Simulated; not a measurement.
Nudged elastic band run: CH$_{6}$BCl

The input (input.yaml):

```yaml
crystal:
  periodic: [false, false, false]
  atoms:
    - { symbol: B, position_ang: [0.012856, -0.004113, 0.363938] }
    - { symbol: C, position_ang: [0.12909, 0.392427, 1.875957] }
    - { symbol: H, position_ang: [-0.727743, 0.104716, 2.504723] }
    - { symbol: H, position_ang: [1.066419, 0.082522, 2.361688] }
    - { symbol: H, position_ang: [0.138696, 1.501725, 1.86362] }
    - { symbol: H, position_ang: [0.997685, -0.007503, -0.343563] }
    - { symbol: H, position_ang: [-1.069655, -0.021314, -0.184343] }
    - { symbol: Cl, position_ang: [0.066981, -2.575653, 0.538766] }
    - { symbol: H, position_ang: [-1.048331, -2.659608, 1.178817] }
basis:
  gaussian: { orbitals: def2-SVP }
hamiltonian:
  xc: pbe0
  dispersion: d4
neb:
  order_check: false
  images: 5
  f_tol: 0.03
  max_iterations: 60
  final_atoms:
    - { symbol: B, position_ang: [-0.07104963, -0.68989502, -0.72818032] }
    - { symbol: C, position_ang: [-0.02348684, 0.03491768, 2.60743666] }
    - { symbol: H, position_ang: [-0.94460539, 0.29650235, 3.14430894] }
    - { symbol: H, position_ang: [0.83861105, 0.13781298, 3.27913465] }
    - { symbol: H, position_ang: [0.10214493, 0.71223327, 1.75168112] }
    - { symbol: H, position_ang: [1.01914667, -0.18659893, -0.79841614] }
    - { symbol: H, position_ang: [-1.09818376, -0.06528693, -0.76258989] }
    - { symbol: Cl, position_ang: [-0.16774469, -2.4231213, -0.59089938] }
    - { symbol: H, position_ang: [-0.08883435, -1.00336512, 2.25712736] }
  initial_path:
    images:
      - { positions_ang: [[0.012856, -0.004113, 0.363938], [0.12909, 0.392427, 1.875957], [-0.727743, 0.104716, 2.504723], [1.066419, 0.082522, 2.361688], [0.138696, 1.501725, 1.86362], [0.997685, -0.007503, -0.343563], [-1.069655, -0.021314, -0.184343], [0.066981, -2.575653, 0.538766], [-1.048331, -2.659608, 1.178817]] }
      - { positions_ang: [[-0.0083325, -0.02725588, 0.23546041], [0.08496715, 0.28035049, 1.89184009], [-0.80890631, -0.02705881, 2.45040697], [0.98358781, -0.13779166, 2.34690657], [0.14929983, 1.37167372, 1.98254925], [0.98606022, -0.02086698, -0.44385484], [-1.0774949, -0.0737635, -0.31808247], [-0.01446856, -2.40653379, 0.62499739], [-0.72871476, -2.1455546, 1.38937964]] }
      - { positions_ang: [[-0.02952099, -0.05039876, 0.10698281], [0.04084431, 0.16827399, 1.90772317], [-0.89006961, -0.15883362, 2.39609095], [0.90075663, -0.35810533, 2.33212513], [0.15990367, 1.24162245, 2.10147851], [0.97443544, -0.03423095, -0.54414668], [-1.08533479, -0.12621299, -0.45182194], [-0.09591812, -2.23741459, 0.71122878], [-0.40909853, -1.6315012, 1.59994227]] }
      - { positions_ang: [[-0.05070949, -0.07354164, -0.02149478], [-0.00327854, 0.05619748, 1.92360626], [-0.97123292, -0.29060843, 2.34177492], [0.81792544, -0.57841899, 2.3173437], [0.1705075, 1.11157117, 2.22040776], [0.96281067, -0.04759493, -0.64443853], [-1.09317469, -0.17866249, -0.58556141], [-0.17736768, -2.06829538, 0.79746017], [-0.08948229, -1.1174478, 1.81050491]] }
      - { positions_ang: [[-0.05748954, -0.27899277, -0.25705663], [-0.01001464, 0.04910422, 2.15154973], [-0.96235708, -0.09490483, 2.60928626], [0.82482064, -0.339675, 2.63794068], [0.14771998, 0.97845854, 2.06416554], [0.98158933, -0.09392959, -0.6957644], [-1.09484438, -0.14087064, -0.64457091], [-0.17416002, -2.18657069, 0.33467365], [-0.08926631, -1.07942024, 1.95937906]] }
      - { positions_ang: [[-0.06426958, -0.48444389, -0.49261848], [-0.01675074, 0.04201095, 2.3794932], [-0.95348123, 0.10079876, 2.8767976], [0.83171584, -0.10093101, 2.95853767], [0.12493246, 0.84534591, 1.90792333], [1.000368, -0.14026426, -0.74709027], [-1.09651407, -0.10307878, -0.7035804], [-0.17095236, -2.30484599, -0.12811286], [-0.08905033, -1.04139268, 2.10825321]] }
      - { positions_ang: [[-0.07104963, -0.68989502, -0.72818032], [-0.02348684, 0.03491768, 2.60743666], [-0.94460539, 0.29650235, 3.14430894], [0.83861105, 0.13781298, 3.27913465], [0.10214493, 0.71223327, 1.75168112], [1.01914667, -0.18659893, -0.79841614], [-1.09818376, -0.06528693, -0.76258989], [-0.16774469, -2.4231213, -0.59089938], [-0.08883435, -1.00336512, 2.25712736]] }
```

Launched with:

```bash
$ dft run input.yaml --threads 1 --pin off --max-ram 2048MiB --backend cpu --events-out ev --progress --plain --runs-dir out
```

Output, in part (warnings, iteration lines, the closing report on the highest movable image, with atoms numbered from 0):

```
NEB end point (image 0): max|allowed force component| = 1.909e-2 eV/Å (the criterion of neb.relax_end_points is 1.000e-2)
NEB end point (image 6): max|allowed force component| = 1.338e-2 eV/Å (the criterion of neb.relax_end_points is 1.000e-2)
NEB iter   1: max|band force component| = 9.363e0 eV/Å  barrier→ = 3.2202 eV  barrier← = 4.1486 eV  Δτ_max = 0.1988 Å  (166 SCF iters)
NEB iter   2: max|band force component| = 3.492e0 eV/Å  barrier→ = 1.5222 eV  barrier← = 2.4507 eV  Δτ_max = 0.1981 Å  (135 SCF iters)
NEB iter   3: max|band force component| = 2.022e0 eV/Å  barrier→ = 1.0367 eV  barrier← = 1.9651 eV  Δτ_max = 0.2000 Å  (137 SCF iters)
NEB iter   4: max|band force component| = 1.812e0 eV/Å  barrier→ = 0.7824 eV  barrier← = 1.7108 eV  Δτ_max = 0.2000 Å  (134 SCF iters)
NEB iter   5: max|band force component| = 1.492e0 eV/Å  barrier→ = 0.6242 eV  barrier← = 1.5526 eV  Δτ_max = 0.2000 Å  (133 SCF iters)
NEB iter   6: max|band force component| = 5.941e-1 eV/Å  barrier→ = 0.5060 eV  barrier← = 1.4344 eV  CI = image 3  Δτ_max = 0.1986 Å  (135 SCF iters)
NEB iter   7: max|band force component| = 2.030e0 eV/Å  barrier→ = 0.5286 eV  barrier← = 1.4571 eV  CI = image 3  Δτ_max = 0.1006 Å  (138 SCF iters)
NEB iter   8: max|band force component| = 2.636e-1 eV/Å  barrier→ = 0.5248 eV  barrier← = 1.4532 eV  CI = image 3  Δτ_max = 0.1197 Å  (139 SCF iters)
NEB iter   9: max|band force component| = 1.128e-1 eV/Å  barrier→ = 0.5198 eV  barrier← = 1.4482 eV  CI = image 3  Δτ_max = 0.0422 Å  (127 SCF iters)
NEB iter  10: max|band force component| = 1.198e-1 eV/Å  barrier→ = 0.5137 eV  barrier← = 1.4422 eV  CI = image 3  Δτ_max = 0.0211 Å  (131 SCF iters)
NEB iter  11: max|band force component| = 9.091e-2 eV/Å  barrier→ = 0.5117 eV  barrier← = 1.4401 eV  CI = image 3  Δτ_max = 0.0423 Å  (120 SCF iters)
NEB iter  12: max|band force component| = 6.070e-2 eV/Å  barrier→ = 0.5081 eV  barrier← = 1.4365 eV  CI = image 3  Δτ_max = 0.0424 Å  (132 SCF iters)
NEB iter  13: max|band force component| = 6.984e-2 eV/Å  barrier→ = 0.5060 eV  barrier← = 1.4345 eV  CI = image 3  Δτ_max = 0.0212 Å  (138 SCF iters)
NEB iter  14: max|band force component| = 3.702e-2 eV/Å  barrier→ = 0.5052 eV  barrier← = 1.4336 eV  CI = image 3  Δτ_max = 0.0211 Å  (134 SCF iters)
NEB iter  15: max|band force component| = 3.874e-2 eV/Å  barrier→ = 0.5045 eV  barrier← = 1.4330 eV  CI = image 3  Δτ_max = 0.0106 Å  (134 SCF iters)
NEB iter  16: max|band force component| = 1.821e-2 eV/Å  barrier→ = 0.5043 eV  barrier← = 1.4328 eV  CI = image 3  Δτ_max = 0.0000 Å  (233 SCF iters)
Total energy: -14321.05322942 eV, -526.2889990228 hartree
Atom 0 at    -0.050980    -0.287496     0.272337 Å, force     0.005810    -0.007833    -0.003716 eV/Å
Atom 1 at    -0.025115     0.056815     1.921004 Å, force     0.013365     0.006711    -0.005007 eV/Å
Atom 2 at    -0.950836    -0.089722     2.495352 Å, force    -0.001883    -0.002425     0.004409 eV/Å
Atom 3 at     0.847298    -0.245213     2.519833 Å, force    -0.000881    -0.000597     0.000014 eV/Å
Atom 4 at     0.080233     1.142087     1.747742 Å, force    -0.008282    -0.001031     0.003183 eV/Å
Atom 5 at     1.015145    -0.085252    -0.246987 Å, force    -0.000010    -0.000272     0.000081 eV/Å
Atom 6 at    -1.092258     0.038886    -0.233651 Å, force    -0.000788     0.000990    -0.000121 eV/Å
Atom 7 at    -0.169860    -2.417408     0.345500 Å, force    -0.000147     0.006383     0.001467 eV/Å
Atom 8 at    -0.087629    -1.299499     1.338471 Å, force    -0.007184    -0.001927    -0.000310 eV/Å
Dipole moment:     0.018797     0.220506     0.418085 e Å
```

The run converged. A vibrational analysis at the climbing image gives one clearly imaginary mode, 815i cm⁻¹: a first-order saddle point. The orbitals stay closed-shell, which can raise the energy where a bond breaks towards radicals; this wasn't checked here.

Final band (atoms are numbered from 1 in the order of the input):

```tsv
image	path coordinate (Å)	energy (kcal/mol)	B1–C2 (Å)	Cl8–H9 (Å)	B1–Cl8 (Å)
0	0.00	0.0	1.57	1.29	2.58
1	0.80	0.2	1.57	1.29	2.61
2	1.61	2.4	1.57	1.29	2.65
3	2.41	11.6	1.68	1.50	2.13
4	3.28	-12.3	2.28	2.18	1.81
5	4.15	-20.4	2.92	2.74	1.75
6	5.02	-21.4	3.41	3.18	1.74
```

The run took 2.7 min on 1 thread of Arm Neoverse V2, with other jobs on the host, peak memory 0.16 GiB.
